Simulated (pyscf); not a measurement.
A first-order saddle from PySCF, ωB97X-D3(BJ)/def2-SVP:

```xyz
7

Cl     1.5117     0.6736    -0.5658
Si    -0.3900    -0.0316    -0.0866
Cl    -0.6068     0.7602     1.7904
Cl    -1.4498     0.6605    -1.6972
H     -1.6377    -1.0567     0.2452
H      0.3177    -1.5722    -0.2155
H     -0.6688    -1.6071     0.0246
```
Charge 0, spin multiplicity 1.

Surface: singlet, charge 0. Lowest wavenumbers (cm⁻¹): 1613i, 131, 146, 265, 308.

Q: What reaction is this the transition state of?

A: Cl–SiH(Cl)–Cl (SMILES Cl[SiH](Cl)Cl) + H₂ (SMILES [H][H]) <-> Cl–SiH(Cl)–Cl (SMILES Cl[SiH](Cl)Cl) + H₂ (SMILES [H][H]), a four-centre exchange read from left to right: H–Si, H–H broken and H–Si, H–H formed. At ωB97M-D3(BJ)/def2-TZVP it lies +66.4 kcal/mol from the left side and +66.4 kcal/mol from the right (each side as separated species at their lowest minima found). At the saddle there is also a short H–Si contact that neither side keeps. The same reactants have a lower exit, to Cl–SiH₂–Cl + HCl (barrier +60.3 kcal/mol at ωB97M-D3(BJ)/def2-TZVP, against +66.4 kcal/mol here). One saddle was located; it need not be the lowest between these sides.
